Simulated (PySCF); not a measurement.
# CCSD(T)/def2-TZVPPD run of [HO2]− (hydroperoxide(1-))

Aim: the energy change on altering one bond length of [HO2]− (hydroperoxide(1-)) at CCSD(T)/def2-TZVPPD, from 2 runs. Input form: a Python script.

Program for the calculation: PySCF 2.14.0.

4 further runs of the same task are left out: 4 set aside as unsound or not needed.

### 1 The structure to begin with

The species is [HO2]− (3 atoms), meant as a singlet with charge -1. SMILES: `[O-]O`. The coordinates come from a GFN2-xTB relaxation.

Bond lengths: O1–O2 1.458 Å, O2–H3 0.963 Å. Angles: O1–O2–H3 100.3°.

### 2 A single-point energy at CCSD(T)/def2-TZVPPD

calc.py

```python
# hydroperoxide(1-)
from pyscf import gto, scf, cc

mol = gto.Mole()
mol.atom = '''
O   -0.355040   1.013280  -0.080710
O   -0.244450  -0.436620  -0.180910
H    0.599490  -0.576670   0.261620
'''
mol.verbose = 3
mol.charge = -1
mol.basis = 'def2-tzvppd'
mol.max_memory = 1860
mol.build()

hf = scf.RHF(mol)
hf.conv_tol = 1e-10
hf.kernel()
if not hf.converged:
    hf = hf.newton().run(hf.mo_coeff, hf.mo_occ)

mycc = cc.CCSD(hf, frozen=2)
mycc.kernel()
e_t = mycc.ccsd_t()
energy = mycc.e_tot + e_t
print('E(%s) = %.9f' % ('CCSD(T)', energy))
```

The run is started by

```console
OMP_NUM_THREADS=1 python calc.py
```

Standard output:

```text
converged SCF energy = -150.225041123434
E(CCSD) = -150.7345096829592  E_corr = -0.5094685595254802
CCSD(T) correction = -0.0215169310850989
E(CCSD(T)) = -150.756026614
```

It took 12 s on 1 thread of Intel Xeon 6975P-C (Granite Rapids), shared host; peak memory 0.57 GiB.

### 3 The distorted shape, same level

geometry.xyz

```xyz
3

O     -0.388215     1.448223    -0.050652
O     -0.244450    -0.436620    -0.180910
H      0.599490    -0.576670     0.261620
```

input.py

```python
from pyscf import gto, scf, cc

system = gto.Mole()
system.atom = 'geometry.xyz'
system.verbose = 4
system.charge = -1
system.spin = 0
system.basis = 'def2-tzvppd'
system.max_memory = 1860
system.build()

mf = scf.RHF(system)
mf.conv_tol = 1e-10
mf.kernel()
if not mf.converged:
    mf = mf.newton().run(mf.mo_coeff, mf.mo_occ)

mycc = cc.CCSD(mf, frozen=2)
mycc.kernel()
e_t = mycc.ccsd_t()
e_tot = mycc.e_tot + e_t
print('E(%s) = %.9f' % ('CCSD(T)', e_tot))
```

The run is started by

```console
OMP_NUM_THREADS=1 python input.py
```

Standard output:

```text
PySCF version 2.14.0

[INPUT] num. atoms = 3
[INPUT] num. electrons = 18
[INPUT] charge = -1
[INPUT] spin (= nelec alpha-beta = 2S) = 0
[INPUT] symmetry False subgroup None
[INPUT] Mole.unit = angstrom
[INPUT] Symbol           X                Y                Z      unit          X                Y                Z       unit  Magmom
[INPUT]  1 O     -0.388215000000   1.448223000000  -0.050652000000 AA   -0.733620027448   2.736744837296  -0.095718407661 Bohr   0.0
[INPUT]  2 O     -0.244450000000  -0.436620000000  -0.180910000000 AA   -0.461943551150  -0.825092220508  -0.341870353195 Bohr   0.0
[INPUT]  3 H      0.599490000000  -0.576670000000   0.261620000000 AA    1.132871914416  -1.089748364253   0.494390148709 Bohr   0.0

nuclear repulsion = 24.1304292708338
number of shells = 35
number of NR pGTOs = 129
number of NR cGTOs = 97
basis = def2-tzvppd
ecp = {}

******** <class 'pyscf.scf.hf.RHF'> ********
method = RHF
initial guess = minao
damping factor = 0
level_shift factor = 0
DIIS = <class 'pyscf.scf.diis.CDIIS'>
diis_start_cycle = 1
diis_space = 8
diis_damp = 0
SCF conv_tol = 1e-10
SCF conv_tol_grad = None
SCF max_cycles = 50
direct_scf = True
direct_scf_tol = 1e-13
Set gradient conv threshold to 1e-05
Initial guess from minao.
init E= -149.475970770239
  HOMO = -0.366980989863419  LUMO = -0.24621282725127  gap/eV = 3.28627
cycle= 1 E= -150.098887407487  delta_E= -0.623  |g|= 0.517  |ddm|=  1.1
  HOMO = -0.0311757027897361  LUMO = 0.2159741236052  gap/eV = 6.72529
cycle= 2 E= -150.147000138142  delta_E= -0.0481  |g|= 0.427  |ddm|= 0.549
  HOMO = -0.167353771628735  LUMO = 0.223927566019483  gap/eV = 10.64731
cycle= 3 E= -150.180156647603  delta_E= -0.0332  |g|= 0.0775  |ddm|= 0.201
  HOMO = -0.183655798393521  LUMO = 0.226373186364575  gap/eV = 11.15746
cycle= 4 E= -150.182924544885  delta_E= -0.00277  |g|= 0.0672  |ddm|= 0.072
  HOMO = -0.182078699569981  LUMO = 0.227880235073418  gap/eV = 11.15555
cycle= 5 E= -150.184543940164  delta_E= -0.00162  |g|= 0.021  |ddm|= 0.0489
  HOMO = -0.184109730935615  LUMO = 0.228139754346169  gap/eV = 11.21788
cycle= 6 E= -150.185154256651  delta_E= -0.00061  |g|= 0.00825  |ddm|= 0.0454
  HOMO = -0.183588310574065  LUMO = 0.228151656941561  gap/eV = 11.20402
cycle= 7 E= -150.185229879714  delta_E= -7.56e-05  |g|= 0.00181  |ddm|= 0.0193
  HOMO = -0.183971092363015  LUMO = 0.228127644215285  gap/eV = 11.21378
cycle= 8 E= -150.185232831653  delta_E= -2.95e-06  |g|= 0.000753  |ddm|= 0.0032
  HOMO = -0.184039885807594  LUMO = 0.228122924551228  gap/eV = 11.21552
cycle= 9 E= -150.185233877191  delta_E= -1.05e-06  |g|= 0.000542  |ddm|= 0.00164
  HOMO = -0.184002764134209  LUMO = 0.228125433655499  gap/eV = 11.21458
cycle= 10 E= -150.185234835316  delta_E= -9.58e-07  |g|= 0.000343  |ddm|= 0.00197
  HOMO = -0.183948843071307  LUMO = 0.228123047449382  gap/eV = 11.21305
cycle= 11 E= -150.185235343685  delta_E= -5.08e-07  |g|= 0.000152  |ddm|= 0.00196
  HOMO = -0.183895755971131  LUMO = 0.228123639669548  gap/eV = 11.21162
cycle= 12 E= -150.185235432753  delta_E= -8.91e-08  |g|= 3e-05  |ddm|= 0.00111
  HOMO = -0.183896733208781  LUMO = 0.228122958547052  gap/eV = 11.21163
cycle= 13 E= -150.18523543385  delta_E= -1.1e-09  |g|= 8.84e-06  |ddm|= 9.91e-05
  HOMO = -0.18389832008381  LUMO = 0.228122869300475  gap/eV = 11.21167
cycle= 14 E= -150.185235433928  delta_E= -7.86e-11  |g|= 3.38e-06  |ddm|= 2.01e-05
  HOMO = -0.183897749748775  LUMO = 0.22812287959046  gap/eV = 11.21165
Extra cycle  E= -150.185235433933  delta_E= -4.21e-12  |g|= 2.52e-06  |ddm|= 4e-06
converged SCF energy = -150.185235433933

******** <class 'pyscf.cc.ccsd.CCSD'> ********
CC2 = 0
CCSD nocc = 7, nmo = 95
frozen orbitals 2
max_cycle = 50
direct = 0
conv_tol = 1e-07
conv_tol_normt = 1e-05
diis_space = 6
diis_start_cycle = 0
diis_start_energy_diff = 1e+09
Init t2, MP2 energy = -150.690050173089  E_corr(MP2) -0.504814739156185
Init E_corr(CCSD) = -0.504814739158255
cycle = 1  E_corr(CCSD) = -0.484601168093448  dE = 0.0202135711  norm(t1,t2) = 0.11548
cycle = 2  E_corr(CCSD) = -0.5146210936509  dE = -0.0300199256  norm(t1,t2) = 0.0595395
cycle = 3  E_corr(CCSD) = -0.510497719389537  dE = 0.00412337426  norm(t1,t2) = 0.0523178
cycle = 4  E_corr(CCSD) = -0.515538361130951  dE = -0.00504064174  norm(t1,t2) = 0.0206095
cycle = 5  E_corr(CCSD) = -0.517268076803002  dE = -0.00172971567  norm(t1,t2) = 0.00661082
cycle = 6  E_corr(CCSD) = -0.516945966880537  dE = 0.000322109922  norm(t1,t2) = 0.00279347
cycle = 7  E_corr(CCSD) = -0.516778212237897  dE = 0.000167754643  norm(t1,t2) = 0.00125631
cycle = 8  E_corr(CCSD) = -0.516879181234794  dE = -0.000100968997  norm(t1,t2) = 0.000602321
cycle = 9  E_corr(CCSD) = -0.516911364970461  dE = -3.21837357e-05  norm(t1,t2) = 0.000387497
cycle = 10  E_corr(CCSD) = -0.516896170969627  dE = 1.51940008e-05  norm(t1,t2) = 0.000227717
cycle = 11  E_corr(CCSD) = -0.516901412920031  dE = -5.2419504e-06  norm(t1,t2) = 0.000167124
cycle = 12  E_corr(CCSD) = -0.516894391847767  dE = 7.02107226e-06  norm(t1,t2) = 0.00013041
cycle = 13  E_corr(CCSD) = -0.516894523698544  dE = -1.31850777e-07  norm(t1,t2) = 9.04789e-05
cycle = 14  E_corr(CCSD) = -0.516900029936063  dE = -5.50623752e-06  norm(t1,t2) = 5.91757e-05
cycle = 15  E_corr(CCSD) = -0.516899772045794  dE = 2.57890269e-07  norm(t1,t2) = 3.10416e-05
cycle = 16  E_corr(CCSD) = -0.516900624429152  dE = -8.52383357e-07  norm(t1,t2) = 1.67723e-05
cycle = 17  E_corr(CCSD) = -0.516900802729415  dE = -1.78300263e-07  norm(t1,t2) = 1.03286e-05
cycle = 18  E_corr(CCSD) = -0.516900328450329  dE = 4.74279086e-07  norm(t1,t2) = 6.02692e-06
cycle = 19  E_corr(CCSD) = -0.516900198610807  dE = 1.29839523e-07  norm(t1,t2) = 3.32396e-06
cycle = 20  E_corr(CCSD) = -0.516900065907619  dE = 1.32703188e-07  norm(t1,t2) = 1.93865e-06
cycle = 21  E_corr(CCSD) = -0.516899975436369  dE = 9.04712496e-08  norm(t1,t2) = 1.39208e-06
CCSD converged
E(CCSD) = -150.702135409369  E_corr = -0.5168999754363695
CCSD(T) correction = -0.0301428073299391
E(CCSD(T)) = -150.732278217
```

Wall time 15 s (1 thread of Intel Xeon 6975P-C (Granite Rapids), shared host); peak memory 0.57 GiB.

### 4 Outcome

At CCSD(T)/def2-TZVPPD, 2 core orbitals frozen:

| quantity | value |
| --- | --- |
| first shape: total energy | -150.75603 Eh |
| first shape: HOMO energy (Hartree–Fock orbitals) | -2.84 eV |
| first shape: LUMO energy (Hartree–Fock orbitals) | 6.27 eV |
| first shape: HOMO–LUMO gap (to an unbound level, set by the basis) | 9.10 eV |
| first shape: correlation energy (2 core orbitals frozen) | -531.0 mEh |
| first shape: (T) correction | -21.52 mEh |
| first shape: T1 diagnostic | 0.022 |
| distorted shape: total energy | -150.73228 Eh |
| distorted shape: HOMO energy (Hartree–Fock orbitals) | -5.00 eV |
| distorted shape: LUMO energy (Hartree–Fock orbitals) | 6.21 eV |
| distorted shape: HOMO–LUMO gap (to an unbound level, set by the basis) | 11.21 eV |
| distorted shape: correlation energy (2 core orbitals frozen) | -547.0 mEh |
| distorted shape: (T) correction | -30.14 mEh |
| distorted shape: T1 diagnostic | 0.045 |
| energy change with the O1–O2 bond stretched from 1.458 to 1.895 Å | 0.646 eV |

With the O1–O2 bond stretched from 1.458 to 1.895 Å the energy rises by 0.65 eV (14.9 kcal/mol). The first shape isn't relaxed at this level, so the change isn't measured from a minimum. The T1 diagnostic (first shape) of 0.022 is above the customary mark for such species, so a single reference may not serve. Mulliken charges (first shape) of the mean-field density run from -0.77 on O1 to +0.14 on H3; in a basis this large or diffuse they mean little. The triples (first shape) make up 4.1 % of the correlation energy. The T1 diagnostic (distorted shape) of 0.045 is above the customary mark for such species, so a single reference may not serve. The triples (distorted shape) make up 5.5 % of the correlation energy.
